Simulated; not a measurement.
Geometry (Å), basis def2-TZVP:
```xyz
4

C      0.00000     0.00000    -0.59839
C      0.00000     0.00000     0.59839
H      0.00000     0.00000     1.66107
H      0.00000     0.00000    -1.66107
```

Output of a run of the program:

```
Functional definition: r2SCAN
integrals: 0.01 GiB planned
448 factors; their error is unknown
mean field: 0.13 GiB planned
mean field evaluation 1: about -2098.5853 eV, gradient 4.6e1 eV
mean field evaluation 2: about -2097.4364 eV, gradient 5.0e1 eV
mean field evaluation 4: about -2103.6226 eV, gradient 2.7e-1 eV
mean field evaluation 8: about -2103.6103 eV, gradient 3.6e-3 eV
mean field -2103.61033997 eV, -77.3062541157 hartree, gradient 8.7e-6 eV, S^2 0.000000; 0 other end points of the search recorded, 0 dependent functions left out
the calculation of the forces begins
reference -2103.61034770 eV, -77.3062543996 hartree; 7, 7 occupied and 67, 67 virtual orbitals, 448 factors
relax step   1: F+E_penalty+E_count = -2103.61033997 eV  Δ(F+E_penalty+E_count) = +0.000e0 eV  max|allowed force component| = 2.265e-1 eV/Å  Δτ_max = 0.0000 Å  (25 SCF iters, accepted)
these checks for a lower state are left out or cut short: starts, cluster_reference, orbital_swaps, neighbouring_geometries, increment
integrals: 0.01 GiB planned
448 factors; their error is unknown
mean field: 0.13 GiB planned
mean field evaluation 16: about -2103.6228 eV, gradient 5.3e-1 eV
mean field -2103.61070087 eV, -77.3062673786 hartree, gradient 2.8e-5 eV, S^2 0.000000; 0 other end points of the search recorded, 0 dependent functions left out
the calculation of the forces begins
reference -2103.61070860 eV, -77.3062676625 hartree; 7, 7 occupied and 67, 67 virtual orbitals, 448 factors
relax step   2: F+E_penalty+E_count = -2103.61070087 eV  Δ(F+E_penalty+E_count) = -3.609e-4 eV  max|allowed force component| = 1.816e-2 eV/Å  Δτ_max = 0.0020 Å  (29 SCF iters, accepted)
these checks for a lower state are left out or cut short: starts, cluster_reference, orbital_swaps, neighbouring_geometries, increment
integrals: 0.01 GiB planned
448 factors; their error is unknown
mean field: 0.13 GiB planned
mean field -2103.61070387 eV, -77.3062674888 hartree, gradient 2.8e-5 eV, S^2 0.000000; 0 other end points of the search recorded, 0 dependent functions left out
the calculation of the forces begins
reference -2103.61071160 eV, -77.3062677728 hartree; 7, 7 occupied and 67, 67 virtual orbitals, 448 factors
relax step   3: F+E_penalty+E_count = -2103.61070387 eV  Δ(F+E_penalty+E_count) = -3.001e-6 eV  max|allowed force component| = 6.458e-4 eV/Å  Δτ_max = 0.0002 Å  (29 SCF iters, accepted)
integrals: 0.01 GiB planned
448 factors; their error is unknown
mean field: 0.13 GiB planned
mean field evaluation 32: about -2103.6229 eV, gradient 4.5e-1 eV
mean field -2103.61070387 eV, -77.3062674888 hartree, gradient 2.8e-5 eV, S^2 0.000000; 1 other end points of the search recorded, 0 dependent functions left out
the calculation of the forces begins
reference -2103.61071160 eV, -77.3062677728 hartree; 7, 7 occupied and 67, 67 virtual orbitals, 448 factors
Total energy: -2103.61071160 eV, -77.3062677728 hartree
Atom 0 at     0.000000     0.000000    -0.599622 Å, force     0.000000     0.000000     0.000646 eV/Å
Atom 1 at     0.000000    -0.000000     0.599622 Å, force    -0.000000     0.000000    -0.000646 eV/Å
Atom 2 at    -0.000000    -0.000000     1.663297 Å, force     0.000000    -0.000000     0.000392 eV/Å
Atom 3 at    -0.000000    -0.000000    -1.663297 Å, force     0.000000    -0.000000    -0.000392 eV/Å
Dipole moment:     0.000000     0.000000    -0.000000 e Å
```

Write an input that produces this run.

Several could match; the one computed here: 
Input:
```yaml
crystal:
  periodic: [false, false, false]
  atoms:
    - {symbol: C, position_ang: [-0.00000000, -0.00000000, -0.59839493]}
    - {symbol: C, position_ang: [0.00000000, 0.00000000, 0.59839493]}
    - {symbol: H, position_ang: [0.00000000, 0.00000000, 1.66106699]}
    - {symbol: H, position_ang: [-0.00000000, -0.00000000, -1.66106699]}
basis:
  gaussian:
    orbitals: def2-TZVP
hamiltonian:
  xc: {name: r2SCAN}
relax: {f_tol: 0.003, max_steps: 100}
```
